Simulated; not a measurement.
in.yaml

```yaml
crystal:
  periodic: [false, false, false]
  atoms:
    - {symbol: B, position_ang: [0.000000, 0.000000, 0.000000]}
    - {symbol: Na, position_ang: [0.000000, 0.000000, 6.303000]}
basis:
  gaussian: {orbitals: x2c-TZVPPall}
total_charge: 1
magnetization: {spin_polarized: false, initial_magnetization: 1}
correlation: {method: ccsdt_q, electrons: outside_noble_gas}
```

```sh
$ dft run in.yaml --threads 1 --pin off --events-out ev --progress --plain --max-ram 2393MiB
```

The program prints:

```
738 factors; integrals over basis functions are off by at most 1.1e-7 eV
mean field evaluation 1: about -5072.4214 eV, gradient 6.3e0 eV
mean field evaluation 2: about -5072.4224 eV, gradient 6.3e0 eV
mean field evaluation 4: about -5072.5406 eV, gradient 3.9e0 eV
mean field evaluation 8: about -5069.1048 eV, gradient 9.2e0 eV
mean field evaluation 16: about -5072.6358 eV, gradient 1.2e-4 eV
mean field evaluation 32: about -5072.6358 eV, gradient 7.7e-3 eV
mean field evaluation 64: about -5072.6003 eV, gradient 6.7e-1 eV
mean field evaluation 96: about -5072.5681 eV, gradient 6.0e-2 eV
mean field evaluation 128: about -5072.5580 eV, gradient 4.8e-1 eV
mean field evaluation 160: about -5072.5682 eV, gradient 2.0e-4 eV
mean field -5072.63581902 eV, -186.4159279930 hartree, gradient 2.7e-6 eV, S^2 0.750000; 9 other end points of the search recorded, 0 dependent functions left out
mean field evaluation 192: about -5072.7405 eV, gradient 8.0e-2 eV
mean field evaluation 224: about -5072.6769 eV, gradient 4.7e-3 eV
determinant -5072.63581902 eV, -186.4159279930 hartree, with singles and doubles -5074.54895052 eV, -186.4862342789 hartree
determinant -5072.56821078 eV, -186.4134434361 hartree, with singles and doubles -5074.48780977 eV, -186.4839873977 hartree
determinant -5069.71624995 eV, -186.3086358085 hartree, with singles and doubles -5069.77759533 eV, -186.3108902095 hartree
determinant -5072.63581902 eV, -186.4159279930 hartree, with singles and doubles -5074.48324212 eV, -186.4838195395 hartree
determinant -5072.56821078 eV, -186.4134434361 hartree, with singles and doubles -5074.42069365 eV, -186.4815209259 hartree
determinant -5069.71624995 eV, -186.3086358085 hartree, with singles and doubles -5069.71624995 eV, -186.3086358085 hartree
determinant -5072.63581902 eV, -186.4159279930 hartree, with singles and doubles -5074.48310037 eV, -186.4838143306 hartree
determinant -5072.56821078 eV, -186.4134434361 hartree, with singles and doubles -5074.42097029 eV, -186.4815310922 hartree
6 core orbitals not correlated: weight in the atoms' cores, before any rotation towards them, 1.000 or more for the frozen orbitals, at most 0.000 for the correlated occupied ones
reference -5072.63581902 eV, -186.4159279930 hartree; 2, 1 occupied and 55, 56 virtual orbitals, 738 factors
second order -1.22456944 eV of doubles, -0.06574558 eV of singles
cycle   1  -1.61732632 eV  change   -3.3e-1 eV  update   6.1e-2
cycle   2  -1.87995272 eV  change   -2.6e-1 eV  update   3.2e-2
cycle   3  -1.89486868 eV  change   -1.5e-2 eV  update   6.3e-3
cycle   4  -1.89945515 eV  change   -4.6e-3 eV  update   1.5e-3
cycle   5  -1.89866703 eV  change    7.9e-4 eV  update   7.3e-4
cycle   6  -1.89758287 eV  change    1.1e-3 eV  update   3.7e-4
cycle   7  -1.89781076 eV  change   -2.3e-4 eV  update   2.0e-4
cycle   8  -1.89813405 eV  change   -3.2e-4 eV  update   1.0e-4
cycle   9  -1.89808277 eV  change    5.1e-5 eV  update   4.2e-5
cycle  10  -1.89801945 eV  change    6.3e-5 eV  update   1.8e-5
cycle  11  -1.89802470 eV  change   -5.3e-6 eV  update   8.3e-6
cycle  12  -1.89802518 eV  change   -4.8e-7 eV  update   4.9e-6
cycle  13  -1.89802803 eV  change   -2.8e-6 eV  update   4.5e-6
cycle  14  -1.89802817 eV  change   -1.4e-7 eV  update   3.6e-6
cycle  15  -1.89802796 eV  change    2.1e-7 eV  update   4.0e-6
cycle  16  -1.89802776 eV  change    2.0e-7 eV  update   2.4e-6
cycle  17  -1.89802781 eV  change   -4.7e-8 eV  update   5.4e-7
cycle  18  -1.89802785 eV  change   -4.1e-8 eV  update   1.7e-7
perturbative correction 0.00000000 eV, 0.0000000000 hartree
Total energy: -5074.53384687 eV, -186.4856792298 hartree
Relativity: scalar
```

Ran on 1 thread of Arm Neoverse V1, shared host: 17 s wall, 0.32 GiB peak host memory.
